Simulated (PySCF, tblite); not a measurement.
# CH2S: changes of charge, part 4 of 4

tblite 0.8.0 and PySCF 2.14.0. Atoms count from 0. Earlier steps stand in the parts before.

## 36. Single point (CH₂S− (doublet), [CH2][S-]): wavefunction

Geometry: PBE0-D3(BJ)/ma-def2-SVP.

Job settings and geometry (Å):

```
{"job": {"kind": "sp", "xc": "MP2", "basis": "jun-cc-pV(T+d)Z", "grid": 2}, "charge": -1, "multiplicity": 2}
C     -0.124944     0.022287    -0.210933
S      1.530995    -0.205337    -0.588664
H     -0.688148     0.892058    -0.579169
H     -0.677601    -0.689305     0.419522
```

With the program's defaults for keys left out, this is: wavefunction single point, frozen core, gas phase.

Standard output:

```text
final grid: 33704 points
cycle   1  E = -436.5489566503  dE = -2.318e-02  |g| = 9.731e-02  |ddm| = 2.384e-01
cycle   2  E = -436.5564326238  dE = -7.476e-03  |g| = 6.769e-02  |ddm| = 3.662e-01
cycle   3  E = -436.5597323589  dE = -3.300e-03  |g| = 2.576e-02  |ddm| = 8.061e-02
cycle   4  E = -436.5623647868  dE = -2.632e-03  |g| = 1.392e-02  |ddm| = 2.077e-01
cycle   5  E = -436.5631316319  dE = -7.668e-04  |g| = 7.635e-03  |ddm| = 1.015e-01
cycle   6  E = -436.5633498960  dE = -2.183e-04  |g| = 3.944e-03  |ddm| = 2.288e-02
cycle   7  E = -436.5634173438  dE = -6.745e-05  |g| = 1.845e-03  |ddm| = 1.590e-02
cycle   8  E = -436.5634352924  dE = -1.795e-05  |g| = 8.259e-04  |ddm| = 9.689e-03
cycle   9  E = -436.5634372979  dE = -2.005e-06  |g| = 4.111e-04  |ddm| = 4.641e-03
cycle  10  E = -436.5634378013  dE = -5.034e-07  |g| = 1.327e-04  |ddm| = 1.974e-03
cycle  11  E = -436.5634378461  dE = -4.478e-08  |g| = 6.389e-05  |ddm| = 4.103e-04
cycle  12  E = -436.5634378597  dE = -1.359e-08  |g| = 1.488e-05  |ddm| = 2.550e-04
cycle  13  E = -436.5634378602  dE = -5.501e-10  |g| = 4.370e-06  |ddm| = 4.937e-05
converged SCF energy = -436.5634378602
E(HF, exact integrals) = -436.5634822353
E(MP2) = -436.9060134238
```

It took 4 s on 1 thread of Arm Neoverse V1, shared host; peak memory 0.6 GiB.

## 37. Changes of charge: MP2/jun-cc-pV(T+d)Z

This step combines the energies above: geometries from PBE0-D3(BJ)/ma-def2-SVP, zero-point and thermal terms from PBE0-D3(BJ)/ma-def2-SVP.

Job settings and geometry (Å):

```
{"job": {"kind": "rx", "dirs": [1, -1], "geom": {"xc": "PBE0", "basis": "ma-def2-SVP", "d3": "d3bj", "grid": 1}, "hess": 1, "level": {"xc": "MP2", "basis": "jun-cc-pV(T+d)Z"}}, "charge": 0, "multiplicity": 1}
C     -0.100015     0.016859    -0.204688
S      1.452509    -0.195374    -0.568340
H     -0.676394     0.878825    -0.573974
H     -0.655269    -0.690387     0.430193
```

Output (the driver's rows laid out field by field):

```text
ionisation and electron attachment, MP2/jun-cc-pV(T+d)Z // PBE0-D3(BJ)/ma-def2-SVP

row 1
  change                  oxidation
  charge                  1
  multiplicity            2
  vertical_ev             9.5812
  vertical_s2             0.97
  formula                 CH2S
  smiles                  C=[S+]
  kept                    yes
  pieces                  1
  point_group             C2v
  adiabatic_electronic_ev 9.5563
  adiabatic_ev            9.5264
  free_energy_ev          9.5083
  s2                      0.949
  bonds_moved             0 1 1.609 1.591; 0 3 1.101 1.108; 0 2 1.101 1.108
  spin_on                 1 S 1.391; 0 C -0.509
  charge_moved            1 S 0.766; 2 H 0.098; 3 H 0.098
  vertical_back_ev        9.5364
  relaxation_parent_ev    0.0199
  relaxation_ion_ev       0.025
  reorganisation_ev       0.0449

row 2
  change                  reduction
  charge                  -1
  multiplicity            2
  vertical_ev             0.1486
  vertical_s2             0.778
  formula                 CH2S
  smiles                  [CH2][S-]
  kept                    yes
  pieces                  1
  point_group             C2v
  adiabatic_electronic_ev 0.2758
  adiabatic_ev            0.3471
  free_energy_ev          0.375
  s2                      0.78
  bonds_moved             0 1 1.609 1.714
  spin_on                 0 C 0.918; 1 S 0.178
  charge_moved            1 S -0.619; 0 C -0.234
  vertical_back_ev        0.4719
  relaxation_parent_ev    0.1961
  relaxation_ion_ev       0.1272
  reorganisation_ev       0.3233
```

Run time: 23 s. Hardware: 1 thread of Arm Neoverse V1, shared host; peak memory 0.6 GiB.

Energy taken up on oxidation, or given off on reduction (eV; adiabatic with zero-point energy):

| change | product | vertical | adiabatic | free energy | reorganisation | ⟨S²⟩ |
| --- | --- | --- | --- | --- | --- | --- |
| oxidation (multiplicity 2) | C=[S+] | 9.58 | 9.53 | 9.51 | 0.04 | 0.95 |
| reduction (multiplicity 2) | [CH2][S-] | 0.15 | 0.35 | 0.38 | 0.32 | 0.78 |

A SMILES label fixes atoms and charge, not where charge and spin end up.

On oxidation to multiplicity 2 charge changes most on S1 (+0.77 e), H2 (+0.10 e), H3 (+0.10 e); the spin sits on S1 (1.39), C0 (-0.51); the bond C0–S1 goes from 1.609 to 1.591 Å.

On reduction to multiplicity 2 charge changes most on S1 (-0.62 e), C0 (-0.23 e); the spin sits on C0 (0.92), S1 (0.18); the bond C0–S1 goes from 1.609 to 1.714 Å.

## 38. Single point (CH₂S): HF/jun-cc-pV(T+d)Z

Geometry: PBE0-D3(BJ)/ma-def2-SVP.

Job settings and geometry (Å):

```
{"job": {"kind": "sp", "xc": "HF", "basis": "jun-cc-pV(T+d)Z", "grid": 2}, "charge": 0, "multiplicity": 1}
C     -0.100015     0.016859    -0.204688
S      1.452509    -0.195374    -0.568340
H     -0.676394     0.878825    -0.573974
H     -0.655269    -0.690387     0.430193
```

Standard output:

```text
final grid: 33704 points
cycle   1  E = -436.4955592410  dE =  1.289e-01  |g| = 4.198e-01  |ddm| = 1.276e+00
cycle   2  E = -436.5292037866  dE = -3.364e-02  |g| = 3.459e-01  |ddm| = 4.772e-01
cycle   3  E = -436.5580880006  dE = -2.888e-02  |g| = 3.601e-02  |ddm| = 1.942e-01
cycle   4  E = -436.5589449187  dE = -8.569e-04  |g| = 9.060e-03  |ddm| = 5.148e-02
cycle   5  E = -436.5590294623  dE = -8.454e-05  |g| = 3.722e-03  |ddm| = 1.482e-02
cycle   6  E = -436.5590432258  dE = -1.376e-05  |g| = 1.611e-03  |ddm| = 6.672e-03
cycle   7  E = -436.5590455895  dE = -2.364e-06  |g| = 4.657e-04  |ddm| = 3.220e-03
cycle   8  E = -436.5590458103  dE = -2.209e-07  |g| = 1.483e-04  |ddm| = 9.448e-04
cycle   9  E = -436.5590458338  dE = -2.345e-08  |g| = 2.191e-05  |ddm| = 3.812e-04
cycle  10  E = -436.5590458342  dE = -4.352e-10  |g| = 3.944e-06  |ddm| = 4.799e-05
converged SCF energy = -436.5590458342
```

It took 0.33 s on 1 thread of Arm Neoverse V1, shared host; peak memory 0.44 GiB.

## 39. Single point (CH₂S+ (doublet)): HF/jun-cc-pV(T+d)Z

Geometry: PBE0-D3(BJ)/ma-def2-SVP, that of another charge or spin state.

Job settings and geometry (Å):

```
{"job": {"kind": "sp", "xc": "HF", "basis": "jun-cc-pV(T+d)Z", "grid": 2}, "charge": 1, "multiplicity": 2}
C     -0.100015     0.016859    -0.204688
S      1.452509    -0.195374    -0.568340
H     -0.676394     0.878825    -0.573974
H     -0.655269    -0.690387     0.430193
```

Standard output:

```text
final grid: 33704 points
cycle   1  E = -436.2529647256  dE = -4.585e-02  |g| = 1.046e-01  |ddm| = 2.794e-01
cycle   2  E = -436.2587454135  dE = -5.781e-03  |g| = 4.811e-02  |ddm| = 1.202e-01
cycle   3  E = -436.2603863452  dE = -1.641e-03  |g| = 1.925e-02  |ddm| = 3.635e-02
cycle   4  E = -436.2609852876  dE = -5.989e-04  |g| = 9.764e-03  |ddm| = 2.492e-02
cycle   5  E = -436.2612967351  dE = -3.114e-04  |g| = 7.231e-03  |ddm| = 1.805e-02
cycle   6  E = -436.2615630147  dE = -2.663e-04  |g| = 6.712e-03  |ddm| = 1.683e-02
cycle   7  E = -436.2618955012  dE = -3.325e-04  |g| = 6.469e-03  |ddm| = 2.158e-02
cycle   8  E = -436.2627946682  dE = -8.992e-04  |g| = 5.678e-03  |ddm| = 6.494e-02
cycle   9  E = -436.2634977990  dE = -7.031e-04  |g| = 2.685e-03  |ddm| = 7.930e-02
cycle  10  E = -436.2635630906  dE = -6.529e-05  |g| = 1.192e-03  |ddm| = 1.824e-02
cycle  11  E = -436.2635383573  dE =  2.473e-05  |g| = 2.771e-03  |ddm| = 3.543e-02
cycle  12  E = -436.2635796065  dE = -4.125e-05  |g| = 4.117e-04  |ddm| = 2.415e-02
cycle  13  E = -436.2635806491  dE = -1.043e-06  |g| = 8.374e-05  |ddm| = 2.995e-03
cycle  14  E = -436.2635806482  dE =  8.585e-10  |g| = 6.024e-05  |ddm| = 1.152e-04
converged SCF energy = -436.2635806482
```

It took 0.57 s on 1 thread of Arm Neoverse V1, shared host; peak memory 0.44 GiB.

## 40. Single point (CH₂S): HF/jun-cc-pV(T+d)Z

Geometry: PBE0-D3(BJ)/ma-def2-SVP, that of another charge or spin state.

Job settings and geometry (Å):

```
{"job": {"kind": "sp", "xc": "HF", "basis": "jun-cc-pV(T+d)Z", "grid": 2}, "charge": 0, "multiplicity": 1}
C     -0.096911     0.020015    -0.215231
S      1.435413    -0.196691    -0.582557
H     -0.656990     0.900159    -0.588337
H     -0.640692    -0.704132     0.423129
```

Standard output:

```text
final grid: 33704 points
cycle   1  E = -436.4972213544  dE =  1.529e-01  |g| = 4.130e-01  |ddm| = 1.281e+00
cycle   2  E = -436.5308151789  dE = -3.359e-02  |g| = 3.357e-01  |ddm| = 4.675e-01
cycle   3  E = -436.5577750194  dE = -2.696e-02  |g| = 3.577e-02  |ddm| = 1.887e-01
cycle   4  E = -436.5586267188  dE = -8.517e-04  |g| = 9.004e-03  |ddm| = 5.146e-02
cycle   5  E = -436.5587124618  dE = -8.574e-05  |g| = 3.729e-03  |ddm| = 1.508e-02
cycle   6  E = -436.5587261709  dE = -1.371e-05  |g| = 1.478e-03  |ddm| = 6.874e-03
cycle   7  E = -436.5587281948  dE = -2.024e-06  |g| = 3.969e-04  |ddm| = 3.045e-03
cycle   8  E = -436.5587283529  dE = -1.580e-07  |g| = 1.269e-04  |ddm| = 7.991e-04
cycle   9  E = -436.5587283690  dE = -1.617e-08  |g| = 2.010e-05  |ddm| = 3.128e-04
cycle  10  E = -436.5587283694  dE = -3.411e-10  |g| = 3.766e-06  |ddm| = 4.062e-05
converged SCF energy = -436.5587283694
```

It took 0.33 s on 1 thread of Arm Neoverse V1, shared host; peak memory 0.44 GiB.

## 41. Single point (CH₂S+ (doublet), C=[S+]): HF/jun-cc-pV(T+d)Z

Geometry: PBE0-D3(BJ)/ma-def2-SVP.

Job settings and geometry (Å):

```
{"job": {"kind": "sp", "xc": "HF", "basis": "jun-cc-pV(T+d)Z", "grid": 2}, "charge": 1, "multiplicity": 2}
C     -0.096911     0.020015    -0.215231
S      1.435413    -0.196691    -0.582557
H     -0.656990     0.900159    -0.588337
H     -0.640692    -0.704132     0.423129
```

Standard output:

```text
final grid: 33704 points
cycle   1  E = -436.2533560554  dE = -4.531e-02  |g| = 1.024e-01  |ddm| = 2.774e-01
cycle   2  E = -436.2590033428  dE = -5.647e-03  |g| = 4.626e-02  |ddm| = 1.184e-01
cycle   3  E = -436.2605434917  dE = -1.540e-03  |g| = 1.904e-02  |ddm| = 3.533e-02
cycle   4  E = -436.2611327588  dE = -5.893e-04  |g| = 9.664e-03  |ddm| = 2.493e-02
cycle   5  E = -436.2614322413  dE = -2.995e-04  |g| = 7.106e-03  |ddm| = 1.761e-02
cycle   6  E = -436.2616877881  dE = -2.555e-04  |g| = 6.536e-03  |ddm| = 1.657e-02
cycle   7  E = -436.2620265266  dE = -3.387e-04  |g| = 6.201e-03  |ddm| = 2.284e-02
cycle   8  E = -436.2629466965  dE = -9.202e-04  |g| = 5.106e-03  |ddm| = 7.320e-02
cycle   9  E = -436.2633554897  dE = -4.088e-04  |g| = 2.457e-03  |ddm| = 5.196e-02
cycle  10  E = -436.2634036807  dE = -4.819e-05  |g| = 3.524e-03  |ddm| = 5.677e-02
cycle  11  E = -436.2634000091  dE =  3.672e-06  |g| = 2.354e-03  |ddm| = 4.650e-02
cycle  12  E = -436.2634511314  dE = -5.112e-05  |g| = 1.884e-04  |ddm| = 2.398e-02
cycle  13  E = -436.2634511974  dE = -6.605e-08  |g| = 1.119e-04  |ddm| = 2.765e-03
cycle  14  E = -436.2634513065  dE = -1.091e-07  |g| = 6.838e-05  |ddm| = 1.908e-03
cycle  15  E = -436.2634513318  dE = -2.529e-08  |g| = 3.053e-05  |ddm| = 9.111e-04
cycle  16  E = -436.2634513394  dE = -7.577e-09  |g| = 3.551e-06  |ddm| = 3.307e-04
converged SCF energy = -436.2634513394
```

Run time: 0.62 s. Hardware: 1 thread of Arm Neoverse V1, shared host; peak memory 0.44 GiB.

## 42. Single point (CH2S− (doublet)): HF/jun-cc-pV(T+d)Z

Geometry: PBE0-D3(BJ)/ma-def2-SVP, that of another charge or spin state.

Job settings and geometry (Å):

```
{"job": {"kind": "sp", "xc": "HF", "basis": "jun-cc-pV(T+d)Z", "grid": 2}, "charge": -1, "multiplicity": 2}
C     -0.100015     0.016859    -0.204688
S      1.452509    -0.195374    -0.568340
H     -0.676394     0.878825    -0.573974
H     -0.655269    -0.690387     0.430193
```

Standard output:

```text
final grid: 33704 points
cycle   1  E = -436.5434314197  dE = -2.014e-02  |g| = 8.813e-02  |ddm| = 2.354e-01
cycle   2  E = -436.5500517527  dE = -6.620e-03  |g| = 6.212e-02  |ddm| = 5.084e-01
cycle   3  E = -436.5528775842  dE = -2.826e-03  |g| = 2.433e-02  |ddm| = 1.110e-01
cycle   4  E = -436.5554202477  dE = -2.543e-03  |g| = 1.264e-02  |ddm| = 3.139e-01
cycle   5  E = -436.5560664154  dE = -6.462e-04  |g| = 6.714e-03  |ddm| = 1.434e-01
cycle   6  E = -436.5562210749  dE = -1.547e-04  |g| = 3.790e-03  |ddm| = 2.053e-02
cycle   7  E = -436.5562758497  dE = -5.477e-05  |g| = 1.718e-03  |ddm| = 2.027e-02
cycle   8  E = -436.5562906114  dE = -1.476e-05  |g| = 8.950e-04  |ddm| = 9.078e-03
cycle   9  E = -436.5562927530  dE = -2.142e-06  |g| = 5.030e-04  |ddm| = 7.437e-03
cycle  10  E = -436.5562933504  dE = -5.974e-07  |g| = 1.288e-04  |ddm| = 3.181e-03
cycle  11  E = -436.5562933877  dE = -3.733e-08  |g| = 5.760e-05  |ddm| = 4.587e-04
cycle  12  E = -436.5562933981  dE = -1.038e-08  |g| = 1.551e-05  |ddm| = 2.426e-04
cycle  13  E = -436.5562933987  dE = -6.600e-10  |g| = 5.367e-06  |ddm| = 7.324e-05
converged SCF energy = -436.5562933987
```

Run time: 0.54 s. Hardware: 1 thread of Arm Neoverse V1, shared host; peak memory 0.44 GiB.

## 43. Single point (CH₂S): HF/jun-cc-pV(T+d)Z

Geometry: PBE0-D3(BJ)/ma-def2-SVP, that of another charge or spin state.

Job settings and geometry (Å):

```
{"job": {"kind": "sp", "xc": "HF", "basis": "jun-cc-pV(T+d)Z", "grid": 2}, "charge": 0, "multiplicity": 1}
C     -0.124944     0.022287    -0.210933
S      1.530995    -0.205337    -0.588664
H     -0.688148     0.892058    -0.579169
H     -0.677601    -0.689305     0.419522
```

Standard output:

```text
final grid: 33704 points
cycle   1  E = -436.4642904068  dE = -2.032e-02  |g| = 4.784e-01  |ddm| = 1.241e+00
cycle   2  E = -436.4973877243  dE = -3.310e-02  |g| = 4.414e-01  |ddm| = 5.741e-01
cycle   3  E = -436.5468108460  dE = -4.942e-02  |g| = 3.960e-02  |ddm| = 2.446e-01
cycle   4  E = -436.5477902447  dE = -9.794e-04  |g| = 9.943e-03  |ddm| = 5.439e-02
cycle   5  E = -436.5478749316  dE = -8.469e-05  |g| = 3.546e-03  |ddm| = 1.436e-02
cycle   6  E = -436.5478873374  dE = -1.241e-05  |g| = 1.967e-03  |ddm| = 5.581e-03
cycle   7  E = -436.5478908465  dE = -3.509e-06  |g| = 7.252e-04  |ddm| = 3.574e-03
cycle   8  E = -436.5478914795  dE = -6.330e-07  |g| = 2.375e-04  |ddm| = 1.656e-03
cycle   9  E = -436.5478915540  dE = -7.458e-08  |g| = 3.821e-05  |ddm| = 7.186e-04
cycle  10  E = -436.5478915556  dE = -1.564e-09  |g| = 7.923e-06  |ddm| = 1.038e-04
converged SCF energy = -436.5478915556
```

It took 0.33 s on 1 thread of Arm Neoverse V1, shared host; peak memory 0.44 GiB.

## 44. Single point (CH₂S− (doublet), [CH2][S-]): HF/jun-cc-pV(T+d)Z

Geometry: PBE0-D3(BJ)/ma-def2-SVP.

Job settings and geometry (Å):

```
{"job": {"kind": "sp", "xc": "HF", "basis": "jun-cc-pV(T+d)Z", "grid": 2}, "charge": -1, "multiplicity": 2}
C     -0.124944     0.022287    -0.210933
S      1.530995    -0.205337    -0.588664
H     -0.688148     0.892058    -0.579169
H     -0.677601    -0.689305     0.419522
```

Standard output:

```text
final grid: 33704 points
cycle   1  E = -436.5489566503  dE = -2.318e-02  |g| = 9.731e-02  |ddm| = 2.384e-01
cycle   2  E = -436.5564326238  dE = -7.476e-03  |g| = 6.769e-02  |ddm| = 3.662e-01
cycle   3  E = -436.5597323589  dE = -3.300e-03  |g| = 2.576e-02  |ddm| = 8.061e-02
cycle   4  E = -436.5623647868  dE = -2.632e-03  |g| = 1.392e-02  |ddm| = 2.077e-01
cycle   5  E = -436.5631316319  dE = -7.668e-04  |g| = 7.635e-03  |ddm| = 1.015e-01
cycle   6  E = -436.5633498960  dE = -2.183e-04  |g| = 3.944e-03  |ddm| = 2.288e-02
cycle   7  E = -436.5634173438  dE = -6.745e-05  |g| = 1.845e-03  |ddm| = 1.590e-02
cycle   8  E = -436.5634352924  dE = -1.795e-05  |g| = 8.259e-04  |ddm| = 9.689e-03
cycle   9  E = -436.5634372979  dE = -2.005e-06  |g| = 4.111e-04  |ddm| = 4.641e-03
cycle  10  E = -436.5634378013  dE = -5.034e-07  |g| = 1.327e-04  |ddm| = 1.974e-03
cycle  11  E = -436.5634378461  dE = -4.478e-08  |g| = 6.389e-05  |ddm| = 4.103e-04
cycle  12  E = -436.5634378597  dE = -1.359e-08  |g| = 1.488e-05  |ddm| = 2.550e-04
cycle  13  E = -436.5634378602  dE = -5.501e-10  |g| = 4.370e-06  |ddm| = 4.937e-05
converged SCF energy = -436.5634378602
```

It took 0.55 s on 1 thread of Arm Neoverse V1, shared host; peak memory 0.44 GiB.

## 45. Changes of charge: HF/jun-cc-pV(T+d)Z

This step combines the energies above: geometries from PBE0-D3(BJ)/ma-def2-SVP, zero-point and thermal terms from PBE0-D3(BJ)/ma-def2-SVP.

Job settings and geometry (Å):

```
{"job": {"kind": "rx", "dirs": [1, -1], "geom": {"xc": "PBE0", "basis": "ma-def2-SVP", "d3": "d3bj", "grid": 1}, "hess": 1, "level": {"xc": "HF", "basis": "jun-cc-pV(T+d)Z"}}, "charge": 0, "multiplicity": 1}
C     -0.100015     0.016859    -0.204688
S      1.452509    -0.195374    -0.568340
H     -0.676394     0.878825    -0.573974
H     -0.655269    -0.690387     0.430193
```

Output (the driver's rows laid out field by field):

```text
ionisation and electron attachment, HF/jun-cc-pV(T+d)Z // PBE0-D3(BJ)/ma-def2-SVP

row 1
  change                  oxidation
  charge                  1
  multiplicity            2
  vertical_ev             8.04
  vertical_s2             0.97
  formula                 CH2S
  smiles                  C=[S+]
  kept                    yes
  pieces                  1
  point_group             C2v
  adiabatic_electronic_ev 8.0435
  adiabatic_ev            8.0137
  free_energy_ev          7.9955
  s2                      0.949
  bonds_moved             0 1 1.609 1.591; 0 3 1.101 1.108; 0 2 1.101 1.108
  spin_on                 1 S 1.391; 0 C -0.509
  charge_moved            1 S 0.766; 2 H 0.098; 3 H 0.098
  vertical_back_ev        8.0349
  relaxation_parent_ev    0.0086
  relaxation_ion_ev       -0.0035
  reorganisation_ev       0.0051

row 2
  change                  reduction
  charge                  -1
  multiplicity            2
  vertical_ev             -0.0749
  vertical_s2             0.778
  formula                 CH2S
  smiles                  [CH2][S-]
  kept                    yes
  pieces                  1
  point_group             C2v
  adiabatic_electronic_ev 0.1195
  adiabatic_ev            0.1908
  free_energy_ev          0.2187
  s2                      0.78
  bonds_moved             0 1 1.609 1.714
  spin_on                 0 C 0.918; 1 S 0.178
  charge_moved            1 S -0.619; 0 C -0.234
  vertical_back_ev        0.423
  relaxation_parent_ev    0.3035
  relaxation_ion_ev       0.1944
  reorganisation_ev       0.4979
```

Wall time 3.5 s (1 thread of Arm Neoverse V1, shared host); peak memory 0.44 GiB.

Energy taken up on oxidation, or given off on reduction (eV; adiabatic with zero-point energy):

| change | product | vertical | adiabatic | free energy | reorganisation | ⟨S²⟩ |
| --- | --- | --- | --- | --- | --- | --- |
| oxidation (multiplicity 2) | C=[S+] | 8.04 | 8.01 | 8.00 | 0.01 | 0.95 |
| reduction (multiplicity 2) | [CH2][S-] | -0.07 | 0.19 | 0.22 | 0.50 | 0.78 |

A SMILES label fixes atoms and charge, not where charge and spin end up.

On oxidation to multiplicity 2 charge changes most on S1 (+0.77 e), H2 (+0.10 e), H3 (+0.10 e); the spin sits on S1 (1.39), C0 (-0.51); the bond C0–S1 goes from 1.609 to 1.591 Å.

On reduction to multiplicity 2 charge changes most on S1 (-0.62 e), C0 (-0.23 e); the spin sits on C0 (0.92), S1 (0.18); the bond C0–S1 goes from 1.609 to 1.714 Å.

## 46. Results

What follows sums up all 4 parts.

| quantity | value |
| --- | --- |
| strongest single infrared mode (GFN2-xTB) | 890 cm⁻¹, 11 km/mol |
| zero-point energy (GFN2-xTB) | 14.9 kcal/mol |
| point group | C2v |
| rotational constants (main isotopes) | 288.92, 17.72, 16.70 GHz |
| ionisation energy (B3LYP-D3(BJ)/ma-def2-TZVP) | vertical 9.32 eV, adiabatic 9.28 eV |
| electron affinity (B3LYP-D3(BJ)/ma-def2-TZVP) | vertical 0.45 eV, adiabatic 0.68 eV |
| ionisation energy (CCSD(T)/jun-cc-pV(T+d)Z) | vertical 9.31 eV, adiabatic 9.27 eV |
| electron affinity (CCSD(T)/jun-cc-pV(T+d)Z) | vertical 0.15 eV, adiabatic 0.41 eV |
| ionisation energy (MP2/jun-cc-pV(T+d)Z) | vertical 9.58 eV, adiabatic 9.53 eV |
| electron affinity (MP2/jun-cc-pV(T+d)Z) | vertical 0.15 eV, adiabatic 0.35 eV |
| ionisation energy (HF/jun-cc-pV(T+d)Z) | vertical 8.04 eV, adiabatic 8.01 eV |
| electron affinity (HF/jun-cc-pV(T+d)Z) | vertical -0.07 eV, adiabatic 0.19 eV (unbound at the start geometry) |

In words: All 6 modes are real, so the xTB geometry is a minimum. The strongest single mode, at 890 cm⁻¹, moves mainly H2 and H3. GFN2-xTB is a fitted tight-binding method: band positions and strengths are rough. Its intensities can rank the bands wrongly. Relaxing lowered the energy by 0.013 eV in 2 steps; the close pair that moved most is C0–H2, from 1.082 to 1.101 Å (PBE0/ma-def2-SVP). At B3LYP-D3(BJ)/ma-def2-TZVP, relaxation with the zero-point term after oxidation moves the energy taken up from 9.32 eV (vertical) to 9.28 eV (adiabatic, with zero-point energy). At B3LYP-D3(BJ)/ma-def2-TZVP, relaxation with the zero-point term after reduction moves the energy given off from 0.45 eV (vertical) to 0.68 eV (adiabatic, with zero-point energy). In steps 23, 25, 31, 33, 39, 41 the state is spin-contaminated.
